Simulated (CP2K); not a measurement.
**C2H4O2 (methyl formate): AM1**

Aim: the vertical electron affinity of C2H4O2 (methyl formate) at AM1, from 2 runs. 

Program for the calculation: CP2K 2026.2.

5 further runs of the same task are left out: 5 set aside as unsound or not needed.

### Step 1. The system as given

C2H4O2: 8 atoms, total charge 0, spin state singlet. SMILES: `COC=O`. Geometry: relaxed at PBE0-D4/def2-TZVP. This is one conformer, not always the lowest.

Bond lengths: C1–O2 1.427 Å, O2–C3 1.330 Å, C3–O4 1.196 Å, C1–H5 1.091 Å, C1–H6 1.087 Å, C1–H7 1.091 Å, C3–H8 1.100 Å. Angles: C1–O2–C3 115.2°, O2–C3–O4 125.8°, O2–C1–H5 110.5°, O2–C1–H6 105.9°, O2–C1–H7 110.5°, O2–C3–H8 109.2°, O4–C3–H8 125.0°, H5–C1–H6 110.6°, H5–C1–H7 108.9°, H6–C1–H7 110.6°.

### Step 2. A single-point energy at AM1

job.inp

```
&global
  project_name job
  run_type ENERGY
  print_level MEDIUM
&end global

&force_eval
  method Quickstep
  &dft
    charge 0
    multiplicity 1
    # Quickstep
    &qs
      method AM1
      eps_default 1.0E-10
      &se
        &coulomb
          cutoff [angstrom] 50
          rc_range [angstrom] 0
        &end coulomb
        &exchange
          cutoff [angstrom] 50
          rc_range [angstrom] 0
        &end exchange
      &end se
    &end qs
    # cluster boundary conditions
    &poisson
      periodic NONE
      poisson_solver ANALYTIC
    &end poisson
    # SCF settings
    &scf
      scf_guess ATOMIC
      eps_scf 1.0E-07
      max_scf 40
      &ot ON
        minimizer CG
        preconditioner FULL_ALL
      &end ot
      &outer_scf
        eps_scf 1.0E-07
        max_scf 10
      &end outer_scf
    &end scf
    # extra output
    &print
      &moments
        periodic F
        reference COM
        max_moment 1
      &end moments
      &mo_cubes
        nlumo 5
        nhomo -1
        write_cube F
      &end mo_cubes
      &hirshfeld OFF
      &end hirshfeld
    &end print
  &end dft
  &subsys
    # box in angstrom
    &cell
      abc [angstrom] 9.8 12 10
      periodic NONE
    &end cell
    &coord
      C      0.012500     1.014000    -0.113700
      O      0.065700    -0.091700     0.787600
      C      0.016500    -1.291800     0.216700
      O     -0.066200    -1.504700    -0.957200
      H     -0.916500     0.996100    -0.684900
      H      0.062500     1.905400     0.506600
      H      0.853900     0.981700    -0.806900
      H      0.064000    -2.066100     0.996100
    &end coord
    &topology
      &center_coordinates
      &end center_coordinates
    &end topology
  &end subsys
&end force_eval
```

Started as:

```console
$ OMP_NUM_THREADS=1 cp2k.psmp -i job.inp -o job.out
```

Standard output:

```text
CP2K| version string:                                       CP2K version 2026.2
[...]
 GLOBAL| Method name                                                        CP2K
[...]
 GLOBAL| Run type                                                         ENERGY
[...]
                             - Atoms:                                          8
[...]
                             - Spherical basis functions:                     20
[...]
 Number of electrons:                                                         24
[...]
     1 OT CG       0.15E+00    0.0     0.45815394       -29.6487944546 -2.96E+01
[...]
     7 OT CG       0.34E+00    0.0     0.00000003       -34.9921983112 -4.62E-13
  *** SCF run converged in     7 steps ***
  Core-core repulsion energy [eV]:                           1608.90504494474067
  Core Hamiltonian energy [eV]:                             -1546.45963182875425
  Two-electron integral energy [eV]:                        -2029.26310669544364
  Electronic energy [eV]:                                   -2561.09118517647585
  Total energy [eV]:                                         -952.18614023173552
  Atomic reference energy [eV]:                               948.44018885249727
  Heat of formation [kcal/mol]:                               -86.38369780105582
[...]
 SE_DIPOLE| Moment [Debye]         -0.08993511      -0.88586711      -1.20037770
 SE_DIPOLE| Derivative [a.u.]       0.00000000       0.00000000       0.00000000
 *** WARNING in qs_scf_post_se.F:140 :: Printing of MO cube files not ***
 *** implemented for Semi-Empirical method.                           ***
 ENERGY| Total FORCE_EVAL ( QS ) energy [hartree]            -34.992198311234226
[...]
```

It took 1 s on 1 thread of Arm Neoverse N1, shared host; peak memory 0.14 GiB.

### Step 3. The doublet anion at the same level

run.inp

```
&FORCE_EVAL
  METHOD QUICKSTEP
  &DFT
    CHARGE -1
    MULTIPLICITY 2
    UNRESTRICTED_KOHN_SHAM T
    &QS
      METHOD AM1
      EPS_DEFAULT 1.0E-10
      &SE
        &COULOMB
          CUTOFF [angstrom] 50
          RC_RANGE [angstrom] 0
        &END COULOMB
        &EXCHANGE
          CUTOFF [angstrom] 50
          RC_RANGE [angstrom] 0
        &END EXCHANGE
      &END SE
    &END QS
    &POISSON
      PERIODIC NONE
      POISSON_SOLVER ANALYTIC
    &END POISSON
    &SCF
      SCF_GUESS ATOMIC
      EPS_SCF 1.0E-07
      MAX_SCF 40
      &OT
        MINIMIZER CG
        PRECONDITIONER FULL_ALL
      &END OT
      &OUTER_SCF
        EPS_SCF 1.0E-07
        MAX_SCF 10
      &END OUTER_SCF
    &END SCF
    &PRINT
      &MOMENTS
        PERIODIC F
        REFERENCE COM
        MAX_MOMENT 1
      &END MOMENTS
      &MO_CUBES
        NLUMO 5
        NHOMO -1
        WRITE_CUBE F
      &END MO_CUBES
      &HIRSHFELD OFF
      &END HIRSHFELD
    &END PRINT
  &END DFT
  &SUBSYS
    &CELL
      ABC 9.8 12 10
      PERIODIC NONE
    &END CELL
    &COORD
      C      0.012500     1.014000    -0.113700
      O      0.065700    -0.091700     0.787600
      C      0.016500    -1.291800     0.216700
      O     -0.066200    -1.504700    -0.957200
      H     -0.916500     0.996100    -0.684900
      H      0.062500     1.905400     0.506600
      H      0.853900     0.981700    -0.806900
      H      0.064000    -2.066100     0.996100
    &END COORD
    &TOPOLOGY
      &CENTER_COORDINATES
      &END CENTER_COORDINATES
    &END TOPOLOGY
  &END SUBSYS
&END FORCE_EVAL

&GLOBAL
  PROJECT_NAME run
  RUN_TYPE ENERGY
  PRINT_LEVEL MEDIUM
&END GLOBAL
```

Started as:

```console
$ OMP_NUM_THREADS=1 cp2k.psmp -i run.inp > run.out 2>&1
```

Standard output:

```text
CP2K| version string:                                       CP2K version 2026.2
[...]
 GLOBAL| Method name                                                        CP2K
[...]
 GLOBAL| Run type                                                         ENERGY
[...]
                             - Atoms:                                          8
[...]
                             - Spherical basis functions:                     20
[...]
 Number of electrons:                                                         13
[...]
     1 OT CG       0.15E+00    0.0     0.22090914       -29.9585690388 -3.00E+01
[...]
    14 OT CG       0.88E+00    0.0     0.00000010       -34.9581124768 -2.74E-11
  *** SCF run converged in    14 steps ***
  Core-core repulsion energy [eV]:                           1608.90504494474067
  Core Hamiltonian energy [eV]:                             -1584.86201879138684
  Two-electron integral energy [eV]:                        -1950.60328732087419
  Electronic energy [eV]:                                   -2560.16366245182371
  Total energy [eV]:                                         -951.25861750708327
  Atomic reference energy [eV]:                               948.44018885249727
  Heat of formation [kcal/mol]:                               -64.99451394937901
[...]
 SE_DIPOLE| Moment [Debye]         -0.11532420      -3.43462274      -1.26377712
 SE_DIPOLE| Derivative [a.u.]       0.00000000       0.00000000       0.00000000
 *** WARNING in qs_scf_post_se.F:140 :: Printing of MO cube files not ***
 *** implemented for Semi-Empirical method.                           ***
 ENERGY| Total FORCE_EVAL ( QS ) energy [hartree]            -34.958112476807663
[...]
```

Run time: 1.8 s. Hardware: 1 thread of Arm Neoverse N1, shared host; peak memory 0.14 GiB.

### Step 4. What came out

At AM1:

```
                                         quantity           value
                     singlet C2H4O2: total energy    -34.99220 Eh
                    singlet C2H4O2: dipole moment          1.49 D
                singlet C2H4O2: heat of formation  -86.4 kcal/mol
                      doublet anion: total energy    -34.95811 Eh
                 doublet anion: heat of formation  -65.0 kcal/mol
vertical electron affinity (to the doublet anion)       -0.928 eV
```

**Reading.** The anion lies 0.93 eV (21.4 kcal/mol) above the neutral: the electron isn't bound at this level.
